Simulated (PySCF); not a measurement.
Compound: maleimide, C₄H₃NO₂.
Z-matrix (Å and degrees, PBE0-D3(BJ)/def2-TZVP geometry), rows numbered from 1:
```
O 
C   1  1.2007
C   2  1.4959  1  128.33
C   3  1.3285  2  108.80  1   179.65
C   4  1.4959  3  108.82  2    -0.08
O   5  1.2007  4  128.32  3  -179.53
N   5  1.3851  4  105.32  3     0.36
H   3  1.0801  2  121.80  1    -0.39
H   4  1.0801  3  129.40  2   179.96
H   7  1.0061  2  124.12  1    -1.19
```

Computed with PySCF at wB97X-D/pcSseg-2, non-relativistic, on one gas-phase PBE0-D3(BJ)/def2-TZVP geometry that isn't relaxed in the solvent. The solvent is an IEF-PCM continuum (Bondi radii, 1.10 Å for H, scaled by 1.2). The model holds no explicit solvent molecules, cavitation or dispersion.

Gas phase at wB97X-D/pcSseg-2: HOMO -10.02 eV, LUMO -1.09 eV, dipole 1.68 D.

What does the continuum do to the energy, the frontier levels and the dipole at wB97X-D/pcSseg-2 in chloroform?

```json
{"solvent": "chloroform", "ε": "4.711", "E(solvent) − E(gas) (kcal/mol)": "-7.00", "polarisation term (kcal/mol)": "-7.78", "distortion of the solute (kcal/mol)": "0.78", "HOMO (eV)": "-10.01", "LUMO (eV)": "-0.92", "dipole (D)": "1.98"}
```

The first energy column is the sum of the next two and covers electrostatics alone.

Which radius a makes the point-dipole formula ΔE = −[(ε − 1)/(2ε + 1)]·μ²/a³ give the value in chloroform, with the gas-phase dipole?

μ = 0.661 au and |ΔE| = 0.01115 Eh give a = 1.27 Å; the farthest nucleus lies 2.41 Å from the centroid of the nuclei, so such a sphere wouldn't even hold the nuclei. The formula assumes a rigid point dipole at the centre of a sphere.

The pairwise dispersion term of wB97X-D wasn't added to the energies; at a given geometry it leaves orbitals and properties as they are.

Timing: two timed runs behind this (wB97X-D/pcSseg-2 NMR shielding; inputs of 10 atoms) took 20 s of wall time each, on 2 threads of Intel Xeon 6975P-C. The hosts were shared with other jobs.
